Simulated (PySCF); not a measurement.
Simulated outer-valence photoelectron spectrum of `C[C+]1C=C1Cl`. Method used: EOM-IP-CCSD/aug-cc-pVDZ in PySCF, restricted Hartree–Fock reference, 9 core orbitals frozen, non-relativistic, gas phase, PBE0-D3(BJ)/def2-SVP geometry.

Each root has a Gaussian of 0.6 eV full width with its one-hole share as area; cross sections and vibrations are left out, and the highest printed point is 100.

```json
{"ionisation energy (eV)": "16.1", "intensity": "0"}
{"ionisation energy (eV)": "16.2", "intensity": "1"}
{"ionisation energy (eV)": "16.3", "intensity": "3"}
{"ionisation energy (eV)": "16.4", "intensity": "8"}
{"ionisation energy (eV)": "16.5", "intensity": "17"}
{"ionisation energy (eV)": "16.6", "intensity": "32"}
{"ionisation energy (eV)": "16.7", "intensity": "50"}
{"ionisation energy (eV)": "16.8", "intensity": "69"}
{"ionisation energy (eV)": "16.9", "intensity": "85"}
{"ionisation energy (eV)": "17.0", "intensity": "95"}
{"ionisation energy (eV)": "17.1", "intensity": "100"}
{"ionisation energy (eV)": "17.2", "intensity": "100"}
{"ionisation energy (eV)": "17.3", "intensity": "95"}
{"ionisation energy (eV)": "17.4", "intensity": "85"}
{"ionisation energy (eV)": "17.5", "intensity": "69"}
{"ionisation energy (eV)": "17.6", "intensity": "50"}
{"ionisation energy (eV)": "17.7", "intensity": "32"}
{"ionisation energy (eV)": "17.8", "intensity": "18"}
{"ionisation energy (eV)": "17.9", "intensity": "10"}
{"ionisation energy (eV)": "18.0", "intensity": "8"}
{"ionisation energy (eV)": "18.1", "intensity": "11"}
{"ionisation energy (eV)": "18.2", "intensity": "21"}
{"ionisation energy (eV)": "18.3", "intensity": "35"}
{"ionisation energy (eV)": "18.4", "intensity": "52"}
{"ionisation energy (eV)": "18.5", "intensity": "66"}
{"ionisation energy (eV)": "18.6", "intensity": "72"}
{"ionisation energy (eV)": "18.7", "intensity": "68"}
{"ionisation energy (eV)": "18.8", "intensity": "55"}
{"ionisation energy (eV)": "18.9", "intensity": "40"}
{"ionisation energy (eV)": "19.0", "intensity": "30"}
{"ionisation energy (eV)": "19.1", "intensity": "29"}
{"ionisation energy (eV)": "19.2", "intensity": "36"}
{"ionisation energy (eV)": "19.3", "intensity": "50"}
{"ionisation energy (eV)": "19.4", "intensity": "64"}
{"ionisation energy (eV)": "19.5", "intensity": "71"}
{"ionisation energy (eV)": "19.6", "intensity": "69"}
{"ionisation energy (eV)": "19.7", "intensity": "57"}
{"ionisation energy (eV)": "19.8", "intensity": "40"}
{"ionisation energy (eV)": "19.9", "intensity": "24"}
{"ionisation energy (eV)": "20.0", "intensity": "13"}
{"ionisation energy (eV)": "20.1", "intensity": "6"}
{"ionisation energy (eV)": "20.2", "intensity": "2"}
{"ionisation energy (eV)": "20.3", "intensity": "1"}
{"ionisation energy (eV)": "20.4", "intensity": "0"}
```

Where are the maxima, and how many lines lie under the curve?

3 maxima, at 17.1, 18.6 and 19.5 eV, from 4 lines. At this width some lines have no maximum of their own.

List the lines with their holes.

```tsv
E (eV)	leading hole (HF orbital)	area	Koopmans (eV)
16.93	HOMO-1	0.96	17.81
17.37	HOMO	0.96	17.77
18.60	HOMO-2	0.96	19.56
19.53	HOMO-3	0.95	20.32
```

The widest gap, 1.23 eV, lies between 17.37 and 18.60 eV. Only orbitals with −ε under 21 eV, eight at most, were ionised, so the high end of the curve may lack lines.

The PySCF run behind this (9 atoms in its input) needed 2 min of wall time on one thread of Intel Xeon Platinum 8488C, with a peak memory of 2.7 GiB. The host was shared, so the time is rough.
